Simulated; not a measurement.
Bond length: LDA/6-31G* against CCSD(T) for 6 species with O–H bonds (Å; each level at its own relaxed geometries; where no basis is named, def2-TZVP; correlated levels with the program's default frozen cores; DFT functionals carry a dispersion term only where D3 is named; B3LYP without a tag has the VWN-RPA local term). HCOH is hydroxymethylene, a higher isomer of formaldehyde; [H3OSi]+, [GeHO]+ and [CH3O]+ are H2SiOH+, GeOH+ and H2COH+.

```
species                    quantity  LDA/6-31G*
--------------------  -------------  ----------
[H3OSi]+, singlet     mean O–H bond       0.985
[GeHO]+, singlet      mean O–H bond       0.984
[CH3O]+, singlet      mean O–H bond       1.002
formic acid, singlet  mean O–H bond       0.990
HCOH, singlet         mean O–H bond       0.988
[OH3]+, singlet       mean O–H bond       0.997
```

Task: In which direction, and by how much, should these LDA/6-31G* values differ from CCSD(T)?

Result: Over these rows LDA/6-31G* lies above CCSD(T) in 6 and below it in 0. Mean signed difference +0.016 Å (median +0.016), mean absolute 0.016 Å. Range: +0.016 ([H3OSi]+, singlet) to +0.017 (formic acid, singlet); nearest: [H3OSi]+, singlet; [GeHO]+, singlet; [CH3O]+, singlet; [OH3]+, singlet.

```
species                    quantity  LDA/6-31G*  B3LYP/6-31G*  CCSD(T)  LDA/6-31G* − CCSD(T)
--------------------  -------------  ----------  ------------  -------  --------------------
[H3OSi]+, singlet     mean O–H bond       0.985         0.975    0.970                +0.016
[GeHO]+, singlet      mean O–H bond       0.984         0.972    0.968                +0.016
[CH3O]+, singlet      mean O–H bond       1.002         0.989    0.985                +0.016
formic acid, singlet  mean O–H bond       0.990         0.977    0.973                +0.017
HCOH, singlet         mean O–H bond       0.988         0.976    0.971                +0.017
[OH3]+, singlet       mean O–H bond       0.997         0.988    0.981                +0.016
```

CCSD(T) is a level with limits of its own, so these are differences from it and not errors. Atoms up to krypton are treated without relativity. How the rows were picked: each rests on the lowest structure that CCSD(T) found for a species, here main-group singlets alone whose bonds of this kind lie within 0.06 Å of each other, and only if it has the bonds drawn (isomer and cluster sets apart). 6 such values of this class stand on points that pass the checks (modes over 15 cm⁻¹, clear bonding, no singlet with degenerate open orbitals and, where defined, T1 under 0.022 for singlets or 0.03 for open shells and <S²> within 0.1 of the pure value); d metals and atoms beyond krypton are not taken. For 6 of them LDA/6-31G* reaches like points (same bonds, angles within 12°, torsions within 30°, angle sums at three-coordinate atoms within 8°) that pass too. All of them are shown. Differences are taken before rounding.

HCOH, singlet: The log notes that the restricted HF determinant, a minimum among restricted ones, is lowered by spin polarisation, as is common in HF with low-lying triplets, stretched bonds or diradicals.
